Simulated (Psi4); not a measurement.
# C2H4Si (ethynylsilane) at B3LYP/6-31G(d) (spherical functions), part 2 of 2

Psi4 1.11. Earlier steps stand in the parts before.

## (3) The doublet cation, same level

File job.py:

```python
import psi4

psi4.set_memory('1600 MB')
psi4.set_num_threads(1)
psi4.set_output_file('c2h4si.out', False)

m = psi4.geometry("""
1 2
C     -1.09736396    -3.53643347     0.32541084
C     -0.41290516    -1.37288603     0.11791891
Si     0.62323168     1.89785195    -0.19615357
H     -1.70264324    -5.44902528     0.50890325
H     -0.17857912     2.88806844    -2.69285973
H     -0.53233585     3.43571107     1.84229400
H      3.41643586     2.00858990     0.00831479
units bohr
symmetry c1
no_reorient
no_com
""")

options = {'reference': 'uks', 'puream': True, 'e_convergence': 1e-09, 'd_convergence': 1e-08, 'scf_type': 'pk', 'dft_radial_points': 99, 'dft_spherical_points': 590, 'maxiter': 100}
psi4.set_options(options)

E, wfn = psi4.energy("b3lyp/6-31G*", molecule=m, return_wfn=True)
psi4.oeprop(wfn, "WIBERG_LOWDIN_INDICES", "DIPOLE", "MULLIKEN_CHARGES")
print(f'b3lyp/6-31G* energy: {E:.10f} Eh')
```

On the command line:

```bash
$ python job.py
```

c2h4si.out:

```text
Psi4 1.11 release

   => Loading Basis Set <=

    Name: 6-31G*
    Role: ORBITAL
    Keyword: BASIS

         ---------------------------------------------------------
                                   SCF
                              UKS Reference
                        1 Threads,   1525 MiB Core
         ---------------------------------------------------------

  ==> Geometry <==

    Molecular point group: c1
    Full point group: C1

    Geometry (in Bohr), charge = 1, multiplicity = 2:

       Center              X                  Y                   Z               Mass
    ------------   -----------------  -----------------  -----------------  -----------------
         C           -1.097363960000    -3.536433470000     0.325410840000    12.000000000000
         C           -0.412905160000    -1.372886030000     0.117918910000    12.000000000000
         SI           0.623231680000     1.897851950000    -0.196153570000    27.976926534650
         H           -1.702643240000    -5.449025280000     0.508903250000     1.007825032230
         H           -0.178579120000     2.888068440000    -2.692859730000     1.007825032230
         H           -0.532335850000     3.435711070000     1.842294000000     1.007825032230
         H            3.416435860000     2.008589900000     0.008314790000     1.007825032230

  Running in c1 symmetry.

  Rotational constants: A =      2.84061  B =      0.16139  C =      0.16137 [cm^-1]
  Rotational constants: A =  85159.28476  B =   4838.29571  C =   4837.84668 [MHz]
  Nuclear repulsion =   83.047890723121355

  Charge       = 1
  Multiplicity = 2
  Electrons    = 29
  Nalpha       = 15
  Nbeta        = 14

  ==> Algorithm <==

  SCF Algorithm Type is PK.
  DIIS enabled.
  MOM disabled.
  Fractional occupation disabled.
  Guess Type is SAD.
  Energy threshold   = 1.00e-09
  Density threshold  = 1.00e-08
  Integral threshold = 1.00e-12

  ==> Primary Basis <==

  Basis Set: 6-31G*
    Blend: 6-31G*
    Number of shells: 28
    Number of basis functions: 54
    Number of Cartesian functions: 57
    Spherical Harmonics?: true
    Max angular momentum: 2

  ==> DFT Potential <==

   => LibXC <=

    Version 7.1.2

   => Composite Functional: B3LYP <=

    B3LYP Hyb-GGA Exchange-Correlation Functional

    Deriv               =              1
    GGA                 =           TRUE
    Meta                =          FALSE

    Exchange Hybrid     =           TRUE
    MP2 Hybrid          =          FALSE

   => Exchange Functionals <=

    0.0800   Slater exchange
    0.7200         Becke 88

   => Exact (HF) Exchange <=

    0.2000               HF

   => Correlation Functionals <=

    0.1900   Vosko, Wilk & Nusair (VWN5_RPA)
    0.8100   Lee, Yang & Parr

   => LibXC Density Thresholds  <==

    XC_HYB_GGA_XC_B3LYP:  1.00E-15

   => Molecular Quadrature <=

    Radial Scheme          =       TREUTLER
    Pruning Scheme         =           NONE
    Nuclear Scheme         =       TREUTLER

    Blocking Scheme        =         OCTREE
    BS radius alpha        =              1
    Pruning alpha          =              1
    Radial Points          =             99
    Spherical Points       =            590
    Total Points           =         390417
    Total Blocks           =           2819
    Max Points             =            256
    Max Functions          =             54
    Weights Tolerance      =       1.00E-15

  ==> Integral Setup <==

  Using in-core PK algorithm.
   Calculation information:
      Number of atoms:                   7
      Number of AO shells:              28
      Number of primitives:             73
      Number of atomic orbitals:        57
      Number of basis functions:        54

      Integral cutoff                 1.00e-12
      Number of threads:                 1

  Performing in-core PK
  Using 2206710 doubles for integral storage.
  We computed 77130 shell quartets total.
  Whereas there are 82621 unique shell quartets.

  ==> DiskJK: Disk-Based J/K Matrices <==

    J tasked:                  Yes
    K tasked:                  Yes
    wK tasked:                  No
    Memory [MiB]:              621
    Schwarz Cutoff:          1E-12

  Cached 100.0% of DFT collocation blocks in 0.511 [GiB].

  Minimum eigenvalue in the overlap matrix is 8.8998047650E-04.
  Reciprocal condition number of the overlap matrix is 2.2019256676E-04.
    Using symmetric orthogonalization.

  ==> Pre-Iterations <==

  SCF Guess: Superposition of Atomic Densities via on-the-fly atomic UHF (no occupation information).

   -------------------------
    Irrep   Nso     Nmo
   -------------------------
     A         54      54
   -------------------------
    Total      54      54
   -------------------------

  ==> Iterations <==

                        Total Energy        Delta E     RMS |[F,P]|

   @UKS iter SAD:  -367.38219909910271   -3.67382e+02   0.00000e+00
   @UKS iter   1:  -367.51818762634895   -1.35989e-01   8.07370e-03 DIIS/ADIIS
   @UKS iter   2:  -367.39693815683199    1.21249e-01   1.11059e-02 DIIS/ADIIS
   @UKS iter   3:  -367.65066210512924   -2.53724e-01   8.22825e-04 DIIS/ADIIS
   @UKS iter   4:  -367.65088132688112   -2.19222e-04   1.02572e-03 DIIS/ADIIS
   @UKS iter   5:  -367.65224691863961   -1.36559e-03   3.93935e-04 DIIS/ADIIS
   @UKS iter   6:  -367.65258269372669   -3.35775e-04   1.32087e-04 DIIS/ADIIS
   @UKS iter   7:  -367.65262889536979   -4.62016e-05   2.83560e-05 DIIS
   @UKS iter   8:  -367.65263160449399   -2.70912e-06   6.00581e-06 DIIS
   @UKS iter   9:  -367.65263184495723   -2.40463e-07   2.24328e-06 DIIS
   @UKS iter  10:  -367.65263188242119   -3.74640e-08   9.58342e-07 DIIS
   @UKS iter  11:  -367.65263189872121   -1.63000e-08   6.11245e-07 DIIS
   @UKS iter  12:  -367.65263191468290   -1.59617e-08   5.76659e-07 DIIS
   @UKS iter  13:  -367.65263192699223   -1.23093e-08   4.99283e-07 DIIS
   @UKS iter  14:  -367.65263194321204   -1.62198e-08   5.05791e-07 DIIS
   @UKS iter  15:  -367.65263194404730   -8.35257e-10   5.05496e-07 DIIS
   @UKS iter  16:  -367.65263198931359   -4.52663e-08   4.98622e-07 DIIS
   @UKS iter  17:  -367.65263247183958   -4.82526e-07   5.64904e-07 DIIS
   @UKS iter  18:  -367.65263253525814   -6.34186e-08   5.05986e-07 DIIS
   @UKS iter  19:  -367.65263270407615   -1.68818e-07   4.35549e-07 DIIS
   @UKS iter  20:  -367.65263328804514   -5.83969e-07   2.34540e-06 DIIS
   @UKS iter  21:  -367.65263328097092    7.07422e-09   6.91254e-06 DIIS
   @UKS iter  22:  -367.65263324758325    3.33877e-08   7.91162e-06 DIIS
   @UKS iter  23:  -367.65263342973600   -1.82153e-07   3.75663e-06 DIIS
   @UKS iter  24:  -367.65263347131548   -4.15795e-08   1.79602e-06 DIIS
   @UKS iter  25:  -367.65263348369143   -1.23759e-08   1.69584e-07 DIIS
   @UKS iter  26:  -367.65263348386929   -1.77863e-10   1.11573e-07 DIIS
   @UKS iter  27:  -367.65263348391596   -4.66684e-11   2.94828e-08 DIIS
   @UKS iter  28:  -367.65263348393125   -1.52909e-11   2.29419e-08 DIIS
   @UKS iter  29:  -367.65263348393302   -1.76215e-12   9.90412e-10 DIIS
  Energy and wave function converged.

  ==> Post-Iterations <==

   Electrons on quadrature grid:
      Nalpha   =   15.0000000057 ; deviation = 5.673e-09
      Nbeta    =   14.0000000125 ; deviation = 1.246e-08
      Ntotal   =   29.0000000181 ; deviation = 1.813e-08

   @Spin Contamination Metric:   4.214154172E-03
   @S^2 Expected:                7.500000000E-01
   @S^2 Observed:                7.542141542E-01
   @S   Expected:                5.000000000E-01
   @S   Observed:                5.000000000E-01

    Orbital Energies [Eh]
    ---------------------

    Alpha Occupied:

       1A    -66.349485     2A    -10.512248     3A    -10.491406
       4A     -5.514477     5A     -3.873501     6A     -3.872149
       7A     -3.870322     8A     -1.072849     9A     -0.841245
      10A     -0.788799    11A     -0.654956    12A     -0.624863
      13A     -0.599469    14A     -0.573312    15A     -0.550928

    Alpha Virtual:

      16A     -0.271344    17A     -0.250366    18A     -0.160005
      19A     -0.104255    20A     -0.099676    21A     -0.095637
      22A     -0.077870    23A      0.000237    24A      0.033821
      25A      0.040078    26A      0.068581    27A      0.211062
      28A      0.266787    29A      0.281451    30A      0.330537
      31A      0.343293    32A      0.438913    33A      0.453301
      34A      0.459546    35A      0.526156    36A      0.535533
      37A      0.536555    38A      0.690527    39A      0.786247
      40A      0.807121    41A      0.907155    42A      0.925834
      43A      0.986146    44A      1.226855    45A      1.227075
      46A      1.242337    47A      1.267624    48A      1.286367
      49A      1.624549    50A      1.624696    51A      2.175714
      52A      2.199245    53A      2.223289    54A      2.877400

    Beta Occupied:

       1A    -66.349484     2A    -10.504927     3A    -10.486408
       4A     -5.514525     5A     -3.873735     6A     -3.871578
       7A     -3.870505     8A     -1.039785     9A     -0.832354
      10A     -0.782017    11A     -0.642610    12A     -0.591775
      13A     -0.573295    14A     -0.542553

    Beta Virtual:

      15A     -0.479583    16A     -0.243939    17A     -0.229367
      18A     -0.157348    19A     -0.094720    20A     -0.093051
      21A     -0.087597    22A     -0.073293    23A      0.005009
      24A      0.037908    25A      0.040348    26A      0.072398
      27A      0.221025    28A      0.284637    29A      0.292505
      30A      0.346351    31A      0.353639    32A      0.447261
      33A      0.459782    34A      0.461278    35A      0.538236
      36A      0.540358    37A      0.542340    38A      0.697892
      39A      0.789507    40A      0.820680    41A      0.925347
      42A      0.932103    43A      0.995133    44A      1.262279
      45A      1.264953    46A      1.272800    47A      1.278469
      48A      1.294938    49A      1.656260    50A      1.659305
      51A      2.191969    52A      2.228301    53A      2.232428
      54A      2.887120

    Final Occupation by Irrep:
              A
    DOCC [    14 ]
    SOCC [     1 ]
    NA   [    15 ]
    NB   [    14 ]

  @UKS Final Energy:  -367.65263348393302

   => Energetics <=

    Nuclear Repulsion Energy =             83.0478907231213554
    One-Electron Energy =                -662.7427048927145279
    Two-Electron Energy =                 238.5947548559506117
    DFT Exchange-Correlation Energy =     -26.5525741702904057
    Empirical Dispersion Energy =           0.0000000000000000
    VV10 Nonlocal Energy =                  0.0000000000000000
    Total Energy =                       -367.6526334839330161

  UHF NO Occupations:
  HONO-2 :   13  A 1.9997124
  HONO-1 :   14  A 1.9985582
  HONO-0 :   15  A 1.0000000
  LUNO+0 :   16  A 0.0014418
  LUNO+1 :   17  A 0.0002876
  LUNO+2 :   18  A 0.0001381
  LUNO+3 :   19  A 0.0000961

Computation Completed

Properties will be evaluated at   0.000000,   0.000000,   0.000000 [a0]

Properties computed using the SCF density matrix

 Multipole Moments:

 ------------------------------------------------------------------------------------
     Multipole            Electronic (a.u.)      Nuclear  (a.u.)        Total (a.u.)
 ------------------------------------------------------------------------------------

 L = 1.  Multiply by 2.5417464519 to convert [e a0] to [Debye]
 Dipole X            :         -1.0126439            0.6665064           -0.3461375
 Dipole Y            :         -0.9888670           -0.0026456           -0.9915126
 Dipole Z            :          0.3820788           -0.4195192           -0.0374404
 Magnitude           :                                                    1.0508616

 ------------------------------------------------------------------------------------

	total time  =         30 seconds =       0.50 minutes

Properties will be evaluated at   0.000000,   0.000000,   0.000000 [a0]
OEProp: No title given, name of density matrix used for the following properties is 'SCF alpha density'

 Multipole Moments:

 ------------------------------------------------------------------------------------
     Multipole            Electronic (a.u.)      Nuclear  (a.u.)        Total (a.u.)
 ------------------------------------------------------------------------------------

 L = 1.  Multiply by 2.5417464519 to convert [e a0] to [Debye]
 Dipole X            :         -1.0126439            0.6665064           -0.3461375
 Dipole Y            :         -0.9888670           -0.0026456           -0.9915126
 Dipole Z            :          0.3820788           -0.4195192           -0.0374404
 Magnitude           :                                                    1.0508616

 ------------------------------------------------------------------------------------
  Mulliken Charges: (a.u.)
   Center  Symbol    Alpha    Beta     Spin     Total
       1     C     3.17477  2.69311  0.48166  0.13213
       2     C     3.15264  2.82911  0.32354  0.01825
       3    SI     6.80555  6.82262 -0.01707  0.37183
       4     H     0.32425  0.34189 -0.01763  0.33386
       5     H     0.54029  0.38837  0.15192  0.07134
       6     H     0.50117  0.46259  0.03858  0.03624
       7     H     0.50132  0.46232  0.03900  0.03635

   Total alpha = 15.00000, Total beta = 14.00000, Total charge =  1.00000

  Wiberg Bond Indices using Orthogonal Lowdin Orbitals:

  Total Bond Index:
  Irrep: 1 Size: 7 x 7

                 1                   2                   3                   4                   5

    1     0.00000000000000     2.60881791519210     0.15300088324021     0.88563935789287     0.04009690337467
    2     2.60881791519210     0.00000000000000     1.10969256358376     0.05943234805239     0.08747650171957
    3     0.15300088324021     1.10969256358376     0.00000000000000     0.01200819474464     0.84942164507794
    4     0.88563935789287     0.05943234805239     0.01200819474464     0.00000000000000     0.00007438279370
    5     0.04009690337467     0.08747650171957     0.84942164507794     0.00007438279370     0.00000000000000
    6     0.02689552750954     0.03585470264282     0.93123690951040     0.00006973707758     0.00537825128449
    7     0.02695753068270     0.03604623341679     0.93092033244776     0.00006955583359     0.00540112422937

                 6                   7

    1     0.02689552750954     0.02695753068270
    2     0.03585470264282     0.03604623341679
    3     0.93123690951040     0.93092033244776
    4     0.00006973707758     0.00006955583359
    5     0.00537825128449     0.00540112422937
    6     0.00000000000000     0.00990597025960
    7     0.00990597025960     0.00000000000000

  Alpha Contribution:
  Irrep: 1 Size: 7 x 7

                 1                   2                   3                   4                   5

    1     0.00000000000000     1.53638627894822     0.05353713740893     0.43922778083390     0.00922369874200
    2     1.53638627894822     0.00000000000000     0.49720396291148     0.02984826467595     0.00809410571210
    3     0.05353713740893     0.49720396291148     0.00000000000000     0.00617583809414     0.48303382119228
    4     0.43922778083390     0.02984826467595     0.00617583809414     0.00000000000000     0.00003838684964
    5     0.00922369874200     0.00809410571210     0.48303382119228     0.00003838684964     0.00000000000000
    6     0.01012442049577     0.00835602254195     0.48185300489088     0.00003968827798     0.00290235981572
    7     0.01012564615690     0.00835552186549     0.48185577667125     0.00003958770590     0.00290237868543

                 6                   7

    1     0.01012442049577     0.01012564615690
    2     0.00835602254195     0.00835552186549
    3     0.48185300489088     0.48185577667125
    4     0.00003968827798     0.00003958770590
    5     0.00290235981572     0.00290237868543
    6     0.00000000000000     0.00301907440442
    7     0.00301907440442     0.00000000000000

  Beta Contribution:
  Irrep: 1 Size: 7 x 7

                 1                   2                   3                   4                   5

    1     0.00000000000000     1.07243163624388     0.09946374583127     0.44641157705897     0.03087320463267
    2     1.07243163624388     0.00000000000000     0.61248860067229     0.02958408337644     0.07938239600747
    3     0.09946374583127     0.61248860067229     0.00000000000000     0.00583235665050     0.36638782388567
    4     0.44641157705897     0.02958408337644     0.00583235665050     0.00000000000000     0.00003599594406
    5     0.03087320463267     0.07938239600747     0.36638782388567     0.00003599594406     0.00000000000000
    6     0.01677110701378     0.02749868010087     0.44938390461952     0.00003004879960     0.00247589146877
    7     0.01683188452580     0.02769071155130     0.44906455577651     0.00002996812769     0.00249874554393

                 6                   7

    1     0.01677110701378     0.01683188452580
    2     0.02749868010087     0.02769071155130
    3     0.44938390461952     0.44906455577651
    4     0.00003004879960     0.00002996812769
    5     0.00247589146877     0.00249874554393
    6     0.00000000000000     0.00688689585518
    7     0.00688689585518     0.00000000000000

  Atomic Valences:

 #  #
 Irrep: 1
      1:    3.741408117892099
      2:    3.937320264607444
      3:    3.986280528604714
      4:    0.957293576394775
      5:    0.987848808479751
      6:    1.009341098284445
      7:    1.009300746869807
```

Standard output:

```text
b3lyp/6-31G* energy: -367.6526334839 Eh
```

Run time: 32 s. Hardware: 1 thread of AMD EPYC 7R43 (Zen 3), shared host; peak memory 0.77 GiB.

## (4) Outcome

The summary covers parts 1 to 2.

Level: B3LYP/6-31G* (spherical functions).

```
                                          quantity          value
                      singlet C2H4Si: total energy  -368.03559 Eh
                     singlet C2H4Si: dipole moment         0.47 D
                       singlet C2H4Si: HOMO energy       -7.71 eV
                       singlet C2H4Si: LUMO energy        0.24 eV
                     singlet C2H4Si: HOMO–LUMO gap        7.95 eV
                      doublet cation: total energy  -367.65263 Eh
doublet cation: HOMO energy (highest over α and β)      -14.76 eV
 doublet cation: LUMO energy (lowest over α and β)      -13.05 eV
                              doublet cation: ⟨S²⟩          0.754
vertical ionisation energy (to the doublet cation)      10.421 eV
```

The vertical ionisation energy comes to 10.42 eV (1005 kJ/mol). The negative HOMO energy of the first species, 7.71 eV, lies 2.71 eV below that difference. Mulliken charges (doublet cation) run from +0.02 on C2 to +0.37 on Si3.
